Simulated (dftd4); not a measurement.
C$_{2}$H$_{6}$O, charge -1, doublet, at the geometry of the source list (a state made from the parent by changing its charge; the spin is typed, not shown lowest); D4 for revpbe in dftd4.

Here is a job for dftd4.
```
$ dftd4 mol.xyz --func revpbe --charge -1 --json dftd4.json --noedisp --property

# file mol.xyz
9

C      1.16640000     0.05490000    -0.08030000
O     -0.03540000     0.25290000    -0.77830000
C     -1.17010000    -0.02840000    -0.00110000
H      1.26910000    -0.98730000     0.24800000
H      1.22750000     0.70680000     0.80050000
H      1.97150000     0.29950000    -0.76960000
H     -1.17600000    -1.07450000     0.33100000
H     -2.03540000     0.15660000    -0.63370000
H     -1.21760000     0.61960000     0.88340000
```

It wrote (shortened):

```
                    ____  _____ _____     ____  _  _
      -------------|  _ \|  ___|_   _|---|  _ \| || |------------
     |             | | | | |_    | | ___ | | | | || |_           |
     |             | |_| |  _|   | ||___|| |_| |__   _|          |
     |             |____/|_|     |_|     |____/   |_|            |
     |             ===================================           |
     |            E. Caldeweyher, S. Ehlert & S. Grimme          |
     |          Mulliken Center for Theoretical Chemistry        |
     |                    University of Bonn                     |
      -----------------------------------------------------------

Rational (Becke-Johnson) damping: revpbe-D4-ATM
---------------------
  s6         1.0000
  s8         1.7468
  s9         1.0000
  a1         0.5363
  a2         3.0726
 alp        16.0000
--------------------

Atomic data, radii in Ångström:
------------------------------------------------------
   Z          R(cov)      r4/r2   hardness         EN
------------------------------------------------------
   6 C        1.0000     1.6431     0.4220     2.5500
   8 O        0.8400     1.3725     0.5869     3.4400
   1 H        0.4267     1.0622     0.4726     2.2000
------------------------------------------------------

Atomic reference systems (in atomic units):
----------------------------------------------------------------------------
   Z        #      CN     q+Z       C6(AA)   #      CN     q+Z       C6(AA)
----------------------------------------------------------------------------
   6 C      1  0.0000  6.0000      49.3833   2  0.9189  5.8288      52.1688
            3  1.9079  5.8579      35.6972   4  2.8312  5.7775      35.8445
            5  3.7487  5.7435      28.6317   6  2.9183  5.8956      32.2504
            7  0.8556  6.2103      25.6194
   8 O      1  0.0000  8.0000      15.5711   2  0.8042  7.6453      20.8489
            3  1.6112  7.4012      24.8631   4  0.9798  8.0000      14.9880
   1 H      1  0.0000  1.0000       7.6362   2  0.8942  1.0000       3.0374
----------------------------------------------------------------------------

Atomic properties (in atomic units):
----------------------------------------------------------------------------
     #    Z              CN          q      C6(AA)        C8(AA)   alpha(0)
----------------------------------------------------------------------------
     1    6 C        3.6577    -0.2378     28.5697      826.2844     7.7563
     2    8 O        1.7011    -0.4804     22.2805      449.6331     6.3862
     3    6 C        3.6577    -0.2377     28.5695      826.2791     7.7563
     4    1 H        0.9236    -0.0051      3.1488       38.0634     2.7750
     5    1 H        0.9236    -0.0051      3.1489       38.0656     2.7751
     6    1 H        0.9248    -0.0117      3.2700       39.5284     2.8278
     7    1 H        0.9235    -0.0051      3.1490       38.0663     2.7751
     8    1 H        0.9248    -0.0118      3.2701       39.5299     2.8279
     9    1 H        0.9236    -0.0051      3.1488       38.0640     2.7750
----------------------------------------------------------------------------

Molecular properties (in atomic units):
----------------------------------------
 molecular C6                 679.2632
 molecular C8               13386.1637
----------------------------------------

Dispersion energy:      -1.9852226814395E-02 Eh

[Info] JSON dump of results written to 'dftd4.json'
```
